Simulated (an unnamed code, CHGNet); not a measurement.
**Equilibrium volume per atom of 1T (CdI2-type) SnSe2 at several levels of theory**

No measured value is used here.

| level (code) | value (Å³/atom) |
|---|---|
| CHGNet 0.3.0 | 30.74 |
| LDA (unnamed code) | (withheld) |
| PBE (unnamed code) | 30.40 |
| PBE+SOC (unnamed code) | 30.32 |
| PBEsol (unnamed code) | (withheld) |
| PBE-D3(BJ) (unnamed code) | 25.57 |
| r²SCAN (unnamed code) | 27.80 |
| r²SCAN-D4 (unnamed code) | (withheld) |
| HSE06 (unnamed code) | 29.26 |

**Question.** Complete the blanks.

**Answer.** 
- LDA (unnamed code), value (Å³/atom): 24.57
- PBEsol (unnamed code), value (Å³/atom): 25.90
- r²SCAN-D4 (unnamed code), value (Å³/atom): 26.59

CHGNet 0.3.0: trained on PBE and PBE+U data, it gives a wide layer spacing much as PBE does. LDA: LDA has no dispersion term either, though it tends to give short spacings of layers, chains or molecules. PBE, PBE+SOC, r²SCAN, HSE06: the relaxed cell lies over 5 % above the published volume, where the minimum can be shallow. For PBE and PBE+SOC, fits of the energy and of the pressure differ by more than the two levels do, so their difference shows no effect of spin–orbit coupling. PBE, PBE+SOC, PBEsol, r²SCAN, HSE06: the cell comes from a level without a dispersion term, which matters for the spacing of layers, chains or molecules. Cutoffs and k meshes differ between the levels. The unnamed code's density-functional and Hartree–Fock values are scalar-relativistic unless marked +SOC, with PAW data made under PBE.

Machine-learned potentials (CHGNet 0.3.0) are trained on DFT data: a solid inside that data is no test of them.
